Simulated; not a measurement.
A set of related cells and their volume per atom.

Cell A: H3C4 (P-1), 28 atoms in the cell; this is a structure built by hand that this text hasn't matched to a measured one, k-point mesh 6×5×5 on the run's own vectors.
```
CELL_PARAMETERS angstrom
      6.40084    -0.17327     0.19160
      1.23264     6.41270     0.27952
      2.14849     0.44862     7.41912
ATOMIC_POSITIONS crystal
  C  0.53350 0.26757 0.41354
  C  0.61630 0.25571 0.25131
  C  0.71641 0.23641 0.06229
  C  0.80143 0.40657 0.94170
  C  0.90814 0.38300 0.75866
  C  0.92721 0.19155 0.69228
  C  0.83953 0.02307 0.81019
  C  0.73715 0.04398 0.99396
  H  0.46136 0.28006 0.55632
  H  0.78530 0.55567 0.99391
  H  0.97772 0.51457 0.66751
  H  0.01186 0.17296 0.54933
  H  0.85269 0.87361 0.75919
  H  0.67307 0.91186 0.08723
  C  0.46650 0.73243 0.58646
  C  0.38370 0.74429 0.74869
  C  0.28359 0.76359 0.93771
  C  0.19857 0.59343 0.05830
  C  0.09186 0.61700 0.24134
  C  0.07279 0.80845 0.30772
  C  0.16047 0.97693 0.18981
  C  0.26285 0.95602 0.00604
  H  0.53864 0.71994 0.44368
  H  0.21470 0.44433 0.00609
  H  0.02228 0.48543 0.33249
  H  0.98814 0.82704 0.45067
  H  0.14731 0.12639 0.24081
  H  0.32693 0.08814 0.91277
```

Cell B: H3C4 (P2₁2₁2₁), 56 atoms in the cell; this is a structure built by hand that this text hasn't matched to a measured one, k-point mesh 6×3×5 on the run's own vectors.
```
CELL_PARAMETERS angstrom
      5.78575     0.00000     0.00000
      0.00000    13.40242     0.00000
      0.00000     0.00000     7.55447
ATOMIC_POSITIONS crystal
  C  0.03593 0.24758 0.34713
  C  0.17386 0.18942 0.28378
  C  0.33633 0.12064 0.21219
  C  0.30647 0.01700 0.23658
  C  0.46820 0.95064 0.16808
  C  0.66044 0.98550 0.07479
  C  0.69072 0.08774 0.05037
  C  0.53035 0.15510 0.11784
  H  0.91041 0.29556 0.40725
  H  0.15636 0.99010 0.30923
  H  0.44494 0.87062 0.18592
  H  0.78455 0.93293 0.01968
  H  0.83998 0.11513 0.97767
  H  0.55433 0.23485 0.09753
  C  0.46407 0.75242 0.84713
  C  0.32614 0.81058 0.78378
  C  0.16367 0.87936 0.71219
  C  0.19353 0.98300 0.73658
  C  0.03180 0.04936 0.66808
  C  0.83956 0.01450 0.57479
  C  0.80928 0.91226 0.55037
  C  0.96965 0.84490 0.61784
  H  0.58959 0.70444 0.90725
  H  0.34364 0.00990 0.80923
  H  0.05506 0.12938 0.68592
  H  0.71545 0.06707 0.51968
  H  0.66002 0.88487 0.47767
  H  0.94567 0.76515 0.59753
  C  0.53593 0.25242 0.65287
  C  0.67386 0.31058 0.71622
  C  0.83633 0.37936 0.78781
  C  0.80647 0.48300 0.76342
  C  0.96820 0.54936 0.83192
  C  0.16044 0.51450 0.92521
  C  0.19072 0.41226 0.94963
  C  0.03035 0.34490 0.88216
  H  0.41041 0.20444 0.59275
  H  0.65636 0.50990 0.69077
  H  0.94494 0.62938 0.81408
  H  0.28455 0.56707 0.98032
  H  0.33998 0.38487 0.02233
  H  0.05433 0.26515 0.90247
  C  0.96407 0.74758 0.15287
  C  0.82614 0.68942 0.21622
  C  0.66367 0.62064 0.28781
  C  0.69353 0.51700 0.26342
  C  0.53180 0.45064 0.33192
  C  0.33956 0.48550 0.42521
  C  0.30928 0.58774 0.44963
  C  0.46965 0.65510 0.38216
  H  0.08959 0.79556 0.09275
  H  0.84364 0.49010 0.19077
  H  0.55506 0.37062 0.31408
  H  0.21545 0.43293 0.48032
  H  0.16002 0.61513 0.52233
  H  0.44567 0.73485 0.40247
```

Cell C: H3C4 (Cmcm), 28 atoms in the cell; this is a structure built by hand that this text hasn't matched to a measured one, k-point mesh 6×5×6 on the run's own vectors.
```
CELL_PARAMETERS angstrom
      6.07764     0.00000     0.00000
      0.00000     0.00000    -6.74079
     -3.03882     7.54620     0.00000
ATOMIC_POSITIONS crystal
  C  0.04332 0.25000 0.08664
  C  0.12377 0.25000 0.24754
  C  0.21802 0.25000 0.43603
  C  0.26539 0.42993 0.53077
  C  0.35756 0.42929 0.71513
  C  0.40388 0.25000 0.80775
  C  0.35756 0.07071 0.71513
  C  0.26539 0.07007 0.53077
  H  0.97242 0.25000 0.94483
  H  0.22902 0.56917 0.45805
  H  0.39336 0.56940 0.78671
  H  0.47601 0.25000 0.95203
  H  0.39336 0.93060 0.78671
  H  0.22902 0.93083 0.45805
  C  0.95668 0.75000 0.91336
  C  0.87623 0.75000 0.75246
  C  0.78198 0.75000 0.56397
  C  0.73461 0.92993 0.46923
  C  0.64244 0.92929 0.28487
  C  0.59612 0.75000 0.19225
  C  0.64244 0.57071 0.28487
  C  0.73461 0.57007 0.46923
  H  0.02758 0.75000 0.05517
  H  0.77098 0.06917 0.54195
  H  0.60664 0.06940 0.21329
  H  0.52399 0.75000 0.04797
  H  0.60664 0.43060 0.21329
  H  0.77098 0.43083 0.54195
```

Computed with an electronic-structure code (plane waves, PAW), the program's default PAW set. Each column's cells are at rest at that level. Cells are local rest points, mostly with their start's symmetry. Larger cells are relaxed from a start prepared with the learned potential CHGNet, on a coarser mesh till forces fall under 0.03 eV/Å, which some starts already meet. The meshes named are those of the closing points.

Values (Å³):

| system | PBE+D3(BJ) | r2SCAN+D4 (own geometry) |
|---|---|---|
| A | 10.81 | 10.64 |
| B | 10.46 | 10.29 |
| C | 11.04 | 10.98 |

With PBE+D3(BJ) the value is lowest for B and highest for C. With r2SCAN+D4 (own geometry) the value is lowest for B and highest for C.

The program is a first-principles code.
